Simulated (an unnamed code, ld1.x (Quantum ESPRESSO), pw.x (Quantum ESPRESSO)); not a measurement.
# From atom to crystal: PAW potential for Ag

ld1.x (Quantum ESPRESSO) 7.5 input, shortened:

```
&input
   title='Ag', zed=47., rel=1, dft='PW', iswitch=3,
   config='[Kr] 4d10 5s1 5p0'
 /
 &inputp
   pseudotype=3, lpaw=.true., tm=.true., lloc=-1, rcloc=1.40,
   nlcc=.true., new_core_ps=.true., rcore=0.60,
   which_augfun='BESSEL', rmatch_augfun=1.30
 /
6
4S  1  0   2.00   0.00  1.20  1.30  0.0
5S  2  0   1.00   0.00  1.20  1.30  0.0
4P  2  1   6.00   0.00  1.80  2.00  0.0
5P  3  1   0.00   0.00  1.80  2.00  0.0
4D  3  2  10.00   0.00  1.40  1.85  0.0
4D  3  2   0.00   0.35  1.40  1.85  0.0
 &test
   configts(1)='4s2 4p6 4d10 5s1 5p0'
 /
```

Atomic tests: configuration tests: test run stopped at test 1 of 9 (negative rho); lowest eigenvalue of the overlap operator: -0.74 (p channel); it is negative, so in a basis up to 400 Ry S is not positive definite.

Crystal test: fcc Ag in pw.x 7.5, no spin, 14³ k-points, Fermi–Dirac smearing 0.01 Ry, cutoffs 85/680 Ry. The lattice is a test structure that the element need not adopt, and mesh and smearing are coarse.

pw.x input:

```
&control
  calculation='scf', prefix='x', pseudo_dir='./', outdir='./tmp', tstress=.true., disk_io='none'
/
&system
  ibrav=0, nat=1, ntyp=1, ecutwfc=85, ecutrho=680, nbnd=18,
  occupations='smearing', smearing='fd', degauss=0.01
/
&electrons
  conv_thr=1e-09, mixing_beta=0.4, electron_maxstep=70
/
ATOMIC_SPECIES
Ag 1.0 Ag.UPF
CELL_PARAMETERS angstrom
  0.00000000 2.00685150 2.00685150
  2.00685150 0.00000000 2.00685150
  2.00685150 2.00685150 0.00000000
ATOMIC_POSITIONS crystal
Ag 0.0000 0.0000 0.0000
K_POINTS automatic
14 14 14 0 0 0
```

```bash
pw.x < Ag.scf.in > Ag.scf.out
```

How does the run end?

Failed (cdiaghg: S matrix not positive definite). The atomic test gives a lowest overlap eigenvalue of -0.74 in the p channel. The ghost test of this file was not conclusive. Its overlap operator is not positive definite. Atomic configuration tests: test run stopped at test 1 of 9 (negative rho). The log shows:

```
Message from routine setup:
     using ibrav=0 with symmetry is DISCOURAGED, use correct ibrav instead
     lattice parameter (alat)  =       5.3633  a.u.
     unit-cell volume          =     109.0868 (a.u.)^3
     number of electrons       =        19.00
     number of Kohn-Sham states=           18
     kinetic-energy cutoff     =      85.0000  Ry
     charge density cutoff     =     680.0000  Ry
     scf convergence threshold =      1.0E-09
     Exchange-correlation= SLA  PW   NOGX NOGC
     number of k points=   104  Fermi-Dirac smearing, width (Ry)=  0.0100
     iteration #  1     ecut=    85.00 Ry     beta= 0.40
     Error in routine cdiaghg (56):
     S matrix not positive definite
```
